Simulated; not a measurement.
**Worked example: C4H9N → C4H7N + H2**

Species: C4H9N (pyrrolidine) `C1CCNC1`, singlet; C4H7N `C1=NCCC1`, singlet; H2 (hydrogen), singlet. 

Shapes, held fixed at every level: PBE0-D4/def2-TZVP. Flexible molecules stand in one conformer, not always the lowest. Programs: an electronic-structure code. The zero-point and thermal change to 298 K, harmonic and unscaled (PBE0-D4/def2-TZVP), is -30.4 kJ/mol.

At CCSD(T)/CBS estimate; 1 Eh = 2625.50 kJ/mol:

| species | energy (Eh) |
| --- | --- |
| C4H9N | -212.320132 |
| C4H7N | -211.104981 |
| H2 | -1.175441 |

**Question.** Work out ΔH(298 K) of the reaction at this level.

**Answer.** 
1. Products less reactants: (-211.104981) + (-1.175441) − [(-212.320132)] = 0.039710 Eh = +104.3 kJ/mol.
2. With the thermal change: +104.3 + (-30.4) = +73.9 kJ/mol.

Other levels give +66.6 (HF/def2-TZVPP) to +87.2 kJ/mol (PBE0-D4/def2-TZVPP). No measured value is set beside it here. The CBS estimate extrapolates MP2 from def2-TZVPP and def2-QZVPP and adds CCSD(T) − MP2 in the triple-zeta set or, for some species, extrapolates the CCSD(T) correlation energy itself, cores frozen; for H2 it overshoots the exact energy by about 1 mEh.

Run times: 18 of the runs behind this (inputs of 2 to 14 atoms) needed 0.05 s to 6.2 min of wall time each (median 4.5 s), on 2 to 4 threads of AMD EPYC 7R43 or Arm Neoverse V2 (where recorded). Some hosts were shared, and the program was a development build.
